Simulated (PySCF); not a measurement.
Gas-phase reaction: 3 AlH(CH3)2 + 3 C5H6 (cyclopentadiene) → 3 Al(CH3)3 + 4 C3H3 (propargyl)

Energies from PySCF, thermal terms from the rigid-rotor harmonic-oscillator model, ideal gas at 1 bar. † marks an energy on the PBE0/def2-TZVP geometry and frequencies; other levels use their own. CCSD(T) freezes the core. 6-31G* has spherical d functions here. Open shells (unrestricted): C3H3 (propargyl) (multiplicity 2); the rest are closed-shell singlets. Methyl groups turn as free rotors in AlH(CH3)2, Al(CH3)3. AlH(CH3)2: computed as isolated molecules; such fragments, hydroxides, amides, oligomers or adducts are transient or little studied in the gas. CCSD(T) isn't extrapolated to the basis-set limit. The harmonic model lacks anharmonicity and excited electronic states, which grow with temperature; levels with a mode under 35 cm⁻¹ are left out. Warning, large T1 diagnostic: C3H3 (propargyl) (CCSD(T)/def2-SVP†). Warning, spin contamination: C3H3 (propargyl) (CCSD(T)/def2-SVP†, HF/6-31G*, HF/def2-TZVP†).

ΔH° and ΔS° at 298 K: CCSD(T)/def2-SVP† 864 kJ, 306 J/K; HF/6-31G* 550 kJ, 313 J/K; HF/def2-TZVP† 524 kJ, 306 J/K; M06-2X/def2-TZVP† 783 kJ, 306 J/K.

### Question
With the heat capacities included, give log10 K (1 bar) at 500, 1000, 1400, 1600, 2500 K from CCSD(T)/def2-SVP†, HF/6-31G*, HF/def2-TZVP†, M06-2X/def2-TZVP†.

### Answer
| T (K) | CCSD(T)/def2-SVP† | HF/6-31G* | HF/def2-TZVP† | M06-2X/def2-TZVP† |
|---|---|---|---|---|
| 500 | -73.8 | -40.6 | -38.2 | -65.3 |
| 1000 | -27.7 | -10.5 | -9.9 | -23.5 |
| 1400 | -14.6 | -1.9 | -1.9 | -11.6 |
| 1600 | -10.5 | 0.8 | 0.6 | -7.9 |
| 2500 | -0.4 | 7.3 | 6.7 | 1.2 |
